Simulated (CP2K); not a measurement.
**U-wB97X/cc-pVTZ run of BF2 (SMILES F[B]F)**

Aim: the vertical ionisation energy of BF2 at U-wB97X/cc-pVTZ, from 2 runs. 

The results are computed with CP2K 2026.2.

1 further run of the same task is left out (set aside as unsound or not needed).

## (1) The structure to begin with

BF2: 3 atoms, total charge 0, spin state doublet. SMILES: `F[B]F`. Geometry: relaxed at PBE0-D4/def2-TZVP.

Bond lengths: F1–B2 1.306 Å, B2–F3 1.306 Å. Angles: F1–B2–F3 121.1°.

## (2) A single-point energy at U-wB97X/cc-pVTZ

Input file run.inp:

```
&GLOBAL
  PROJECT run
  RUN_TYPE ENERGY
  PRINT_LEVEL MEDIUM
&END GLOBAL

&FORCE_EVAL
  METHOD Quickstep
  &DFT
    BASIS_SET_FILE_NAME ./cc_pvtz.basis
    POTENTIAL_FILE_NAME POTENTIAL
    CHARGE 0
    MULTIPLICITY 2
    SPIN_POLARIZED T
    ! Quickstep
    &QS
      METHOD GAPW
      EPS_DEFAULT 1.0E-10
    &END QS
    &MGRID
      CUTOFF 280
      REL_CUTOFF 50
      NGRIDS 4
    &END MGRID
    ! no periodic images
    &POISSON
      PERIODIC NONE
      POISSON_SOLVER MULTIPOLE
    &END POISSON
    &SCF
      SCF_GUESS ATOMIC
      EPS_SCF 1.0E-06
      MAX_SCF 50
      &OT ON
        MINIMIZER DIIS
        PRECONDITIONER FULL_ALL
      &END OT
      &OUTER_SCF
        EPS_SCF 1.0E-06
        MAX_SCF 10
      &END OUTER_SCF
    &END SCF
    &XC
      &XC_FUNCTIONAL
        &HYB_GGA_XC_WB97X
        &END HYB_GGA_XC_WB97X
      &END XC_FUNCTIONAL
      &HF
        FRACTION 1.0
        &SCREENING
          EPS_SCHWARZ 1.0E-10
          SCREEN_ON_INITIAL_P F
        &END SCREENING
        &INTERACTION_POTENTIAL
          POTENTIAL_TYPE MIX_CL
          SCALE_COULOMB 0.157706
          SCALE_LONGRANGE 0.842294
          OMEGA 0.3
        &END INTERACTION_POTENTIAL
        &MEMORY
          MAX_MEMORY 1050
        &END MEMORY
      &END HF
    &END XC
    &PRINT
      &MOMENTS
        PERIODIC F
        REFERENCE COM
        MAX_MOMENT 1
      &END MOMENTS
      &MO_CUBES
        NLUMO 1
        NHOMO -1
        WRITE_CUBE F
      &END MO_CUBES
      &LOWDIN ON
      &END LOWDIN
      &HIRSHFELD OFF
      &END HIRSHFELD
    &END PRINT
  &END DFT
  ! structure
  &SUBSYS
    ! box in angstrom
    &CELL
      ABC [angstrom] 8.3 8.8 7.5
      PERIODIC NONE
    &END CELL
    &COORD
      F      0.513100    -1.044300     0.160000
      B      0.279000     0.240500     0.181300
      F     -0.802900     0.738900    -0.354600
    &END COORD
    &TOPOLOGY
      &CENTER_COORDINATES
      &END CENTER_COORDINATES
    &END TOPOLOGY
    &KIND F
      BASIS_SET cc-pVTZ
      POTENTIAL ALL
      LEBEDEV_GRID 194
      RADIAL_GRID 100
    &END KIND
    &KIND B
      BASIS_SET cc-pVTZ
      POTENTIAL ALL
      LEBEDEV_GRID 194
      RADIAL_GRID 100
    &END KIND
  &END SUBSYS
&END FORCE_EVAL
```

Command:

```console
$ OMP_NUM_THREADS=1 cp2k.psmp run.inp > run.out
```

Log, cut to the lines that bear on the results:

```text
CP2K| version string:                                       CP2K version 2026.2
[...]
 GLOBAL| Method name                                                        CP2K
[...]
 GLOBAL| Run type                                                         ENERGY
[...]
 DFT| Spin unrestricted (spin-polarized) Kohn-Sham calculation               UKS
 DFT| Multiplicity                                                             2
[...]
 DFT| Charge                                                                   0
[...]
 FUNCTIONAL| HYB_GGA_XC_WB97X:
[...]
 QS| Method:                                                                GAPW
[...]
 QS| Density cutoff [a.u.]:                                                140.0
[...]
 QS| Relative density cutoff [a.u.]:                                        25.0
[...]
                             - Atoms:                                          3
[...]
                             - Spherical basis functions:                     90
[...]
 Number of electrons:                                                         12
[...]
     1 OT DIIS     0.15E+00    9.3     0.20155451      -209.4411256992 -2.09E+02
[...]
    18 OT DIIS     0.15E+00    1.2     0.00000054      -224.6044474374  7.67E-08
  *** SCF run converged in    18 steps ***
[...]
  Overlap energy of the core charge distribution:               0.00001373790659
  Self energy of the core charge distribution:               -225.37911717840331
  Core Hamiltonian energy:                                    -15.70203579374646
  Hartree energy:                                              33.60747579033824
  Exchange-correlation energy:                                 -6.36605119655989
  Hartree-Fock Exchange energy:                                -6.90952354798270
[...]
                     Mulliken Population Analysis
 #  Atom  Element  Kind  Atomic population (alpha,beta) Net charge  Spin moment
       1     F        1         4.586202     4.550825    -0.137027     0.035378
       2     B        2         2.827852     1.898371     0.273777     0.929480
       3     F        1         4.585946     4.550804    -0.136750     0.035142
 # Total charge and spin       12.000000    11.000000    -0.000000     1.000000
[...]
  Dipole moment [Debye]
    X=  0.1599187E+00 Y=  0.1541193E+00 Z=  0.1024741E+00  Total=      0.2445970
[...]
 HOMO - LUMO gap [eV] :   14.265292
 ENERGY| Total FORCE_EVAL ( QS ) energy [hartree]           -224.604447437396260
[...]
```

Wall time 94 s (1 thread of Arm Neoverse V2, shared host); peak memory 0.51 GiB.

## (3) The singlet cation

Input file molecule.xyz:

```xyz
3

F      0.513100    -1.044300     0.160000
B      0.279000     0.240500     0.181300
F     -0.802900     0.738900    -0.354600
```

Input file mol.inp:

```
&FORCE_EVAL
   METHOD Quickstep
   &DFT
      BASIS_SET_FILE_NAME ./cc_pvtz.basis
      POTENTIAL_FILE_NAME POTENTIAL
      CHARGE 1
      &QS
         METHOD GAPW
         EPS_DEFAULT 1.0E-10
      &END QS
      ! real-space grids
      &MGRID
         CUTOFF 280
         REL_CUTOFF 50
         NGRIDS 4
      &END MGRID
      ! no periodic images
      &POISSON
         PERIODIC NONE
         POISSON_SOLVER MULTIPOLE
      &END POISSON
      ! SCF settings
      &SCF
         SCF_GUESS ATOMIC
         EPS_SCF 1.0E-07
         MAX_SCF 150
         ADDED_MOS 5
         &DIAGONALIZATION
            ALGORITHM STANDARD
         &END DIAGONALIZATION
         &MIXING
            METHOD DIRECT_P_MIXING
            ALPHA 0.4
         &END MIXING
      &END SCF
      ! functional
      &XC
         &XC_FUNCTIONAL
            &HYB_GGA_XC_WB97X
            &END HYB_GGA_XC_WB97X
         &END XC_FUNCTIONAL
         ! exact exchange
         &HF
            FRACTION 1.0
            &SCREENING
               EPS_SCHWARZ 1.0E-10
            &END SCREENING
            &INTERACTION_POTENTIAL
               POTENTIAL_TYPE MIX_CL
               SCALE_COULOMB 0.157706
               SCALE_LONGRANGE 0.842294
               OMEGA 0.3
            &END INTERACTION_POTENTIAL
            &MEMORY
               MAX_MEMORY 1050
            &END MEMORY
         &END HF
      &END XC
      &PRINT
         &MOMENTS
            PERIODIC F
            REFERENCE COM
            MAX_MOMENT 1
         &END MOMENTS
         &MO ON
            ENERGIES T
            OCCUPATION_NUMBERS T
            NDIGITS 6
            &EACH
               QS_SCF 0
            &END EACH
            ADD_LAST NUMERIC
         &END MO
         &LOWDIN ON
         &END LOWDIN
         &HIRSHFELD OFF
         &END HIRSHFELD
      &END PRINT
   &END DFT
   &SUBSYS
      &CELL
         ABC 8.3 8.8 7.5
         PERIODIC NONE
      &END CELL
      &TOPOLOGY
         COORD_FILE_NAME molecule.xyz
         COORD_FILE_FORMAT XYZ
         &CENTER_COORDINATES
         &END CENTER_COORDINATES
      &END TOPOLOGY
      &KIND F
         BASIS_SET cc-pVTZ
         POTENTIAL ALL
         LEBEDEV_GRID 194
         RADIAL_GRID 100
      &END KIND
      &KIND B
         BASIS_SET cc-pVTZ
         POTENTIAL ALL
         LEBEDEV_GRID 194
         RADIAL_GRID 100
      &END KIND
   &END SUBSYS
&END FORCE_EVAL

&GLOBAL
   PROJECT mol
   RUN_TYPE ENERGY
   PRINT_LEVEL MEDIUM
&END GLOBAL
```

Command:

```console
$ OMP_NUM_THREADS=1 cp2k.psmp mol.inp > mol.out
```

Log, cut to the lines that bear on the results:

```text
CP2K| version string:                                       CP2K version 2026.2
[...]
 GLOBAL| Method name                                                        CP2K
[...]
 GLOBAL| Run type                                                         ENERGY
[...]
 DFT| Spin restricted Kohn-Sham (RKS) calculation                            RKS
 DFT| Multiplicity                                                             1
[...]
 DFT| Charge                                                                   1
[...]
 FUNCTIONAL| HYB_GGA_XC_WB97X:
[...]
 QS| Method:                                                                GAPW
[...]
 QS| Density cutoff [a.u.]:                                                140.0
[...]
 QS| Relative density cutoff [a.u.]:                                        25.0
[...]
                             - Atoms:                                          3
[...]
                             - Spherical basis functions:                     90
[...]
 Number of electrons:                                                         22
[...]
     1 P_Mix/Diag. 0.40E+00    8.7     1.29309397      -218.9516350866 -2.19E+02
[...]
    19 DIIS/Diag.  0.38E-07    0.6     0.00000002      -224.2282614243  8.81E-13
  *** SCF run converged in    19 steps ***
[...]
  Overlap energy of the core charge distribution:               0.00001373790659
  Self energy of the core charge distribution:               -225.37911717840331
  Core Hamiltonian energy:                                    -16.36891446166559
  Hartree energy:                                              34.26298202019940
  Exchange-correlation energy:                                 -6.19185859245670
  Hartree-Fock Exchange energy:                                -6.72261405014424
[...]
                     Mulliken Population Analysis
 #  Atom  Element  Kind  Atomic population                           Net charge
       1     F        1          8.928291                              0.071709
       2     B        2          4.142338                              0.857662
       3     F        1          8.929371                              0.070629
 # Total charge                             22.000000                  1.000000
[...]
  Dipole moment [Debye]
    X=  0.2348854E+01 Y=  0.2180902E+01 Z=  0.1547955E+01  Total=      3.5594402
 ENERGY| Total FORCE_EVAL ( QS ) energy [hartree]           -224.228261424345050
[...]
```

Wall time 20 s (1 thread of Arm Neoverse V2, shared host); peak memory 0.44 GiB.

## (4) Summary of results

Level: U-wB97X/cc-pVTZ.

```
                                          quantity          value
                         doublet BF2: total energy  -224.60445 Eh
                        doublet BF2: dipole moment         0.24 D
   doublet BF2: HOMO energy (highest over α and β)       -9.49 eV
    doublet BF2: LUMO energy (lowest over α and β)       -0.82 eV
                                 doublet BF2: ⟨S²⟩          0.751
                      singlet cation: total energy  -224.22826 Eh
                       singlet cation: HOMO energy      -23.71 eV
                       singlet cation: LUMO energy      -10.65 eV
                     singlet cation: HOMO–LUMO gap       13.06 eV
vertical ionisation energy (to the singlet cation)      10.237 eV
```

Removing an electron at fixed nuclei costs 10.24 eV (236 kcal/mol). 
